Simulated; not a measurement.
in.yaml

```yaml
crystal:
  periodic: [false, false, false]
  atoms:
    - {symbol: Ge, position_ang: [0.000933, 0.000000, 0.253733]}
    - {symbol: C, position_ang: [-0.020239, -0.000001, -1.723996]}
    - {symbol: H, position_ang: [1.505016, 0.000042, 0.592227]}
    - {symbol: H, position_ang: [-0.665586, 1.260037, 0.832521]}
    - {symbol: H, position_ang: [-0.665516, -1.260074, 0.832521]}
basis:
  gaussian: {orbitals: cc-pVDZ}
total_charge: 1
magnetization: {spin_polarized: false}
hamiltonian: {xc: {name: PBE0}}
correlation: {method: bccd, electrons: outside_noble_gas, diis_vectors: 1}
```

```sh
$ dft run in.yaml --threads 1 --pin off --events-out ev --progress --plain --max-ram 2393MiB
```

Problem. Roughly how long does this take on 1 thread of Intel Xeon 6975P-C, shared host, and how much host memory?

Solution. 1.8 s wall and 0.2 GiB.

```
588 factors; integrals over basis functions are off by at most 9.6e-4 eV
mean field evaluation 1: about -57578.4607 eV, gradient 9.6e0 eV
mean field evaluation 2: about -57578.4945 eV, gradient 9.6e0 eV
mean field evaluation 4: about -57578.8263 eV, gradient 4.0e0 eV
mean field evaluation 8: about -57578.8963 eV, gradient 2.2e-2 eV
mean field evaluation 16: about -57578.8963 eV, gradient 1.7e-5 eV
mean field -57578.89628393 eV, -2115.9854100567 hartree, gradient 5.8e-6 eV, S^2 0.000000; 0 other end points of the search recorded, 0 dependent functions left out; unrestricted orbitals would lower it
mean field evaluation 32: about -57536.9467 eV, gradient 1.0e-2 eV
unrestricted determinant -57536.94671294 eV, -2114.4437917574 hartree, S^2 0.7845
15 core orbitals not correlated: weight in the atoms' cores, before any rotation towards them, 0.999 or more for the frozen orbitals, at most 0.000 for the correlated occupied ones
reference -57535.53381380 eV, -2114.3918686718 hartree; 5, 5 occupied and 36, 36 virtual orbitals, 588 factors
second order -5.21553101 eV of doubles, -0.46202345 eV of singles
cycle   1  -6.00367750 eV  change   -3.5e-1 eV  update   1.4e-1
cycle   2  -6.33259091 eV  change   -3.3e-1 eV  update   8.2e-2
cycle   3  -6.45086960 eV  change   -1.2e-1 eV  update   2.5e-2
cycle   4  -6.53866241 eV  change   -8.8e-2 eV  update   1.5e-2
...
cycle  22  -6.57534457 eV  change   -8.1e-5 eV  update   4.4e-5
cycle  23  -6.57532647 eV  change    1.8e-5 eV  update   3.2e-5
cycle  24  -6.57535654 eV  change   -3.0e-5 eV  update   2.4e-5
cycle  25  -6.57535729 eV  change   -7.5e-7 eV  update   1.8e-5
cycle  26  -6.57538285 eV  change   -2.6e-5 eV  update   1.3e-5
cycle  27  -6.57537637 eV  change    6.5e-6 eV  update   9.5e-6
cycle  28  -6.57538517 eV  change   -8.8e-6 eV  update   7.2e-6
cycle  29  -6.57538579 eV  change   -6.2e-7 eV  update   5.5e-6
cycle  30  -6.57539357 eV  change   -7.8e-6 eV  update   4.0e-6
cycle  31  -6.57539129 eV  change    2.3e-6 eV  update   2.8e-6
Total energy: -57542.10920510 eV, -2114.6335098448 hartree
```

The singles that turn the determinant into the Brueckner one have T1 = 0.026.
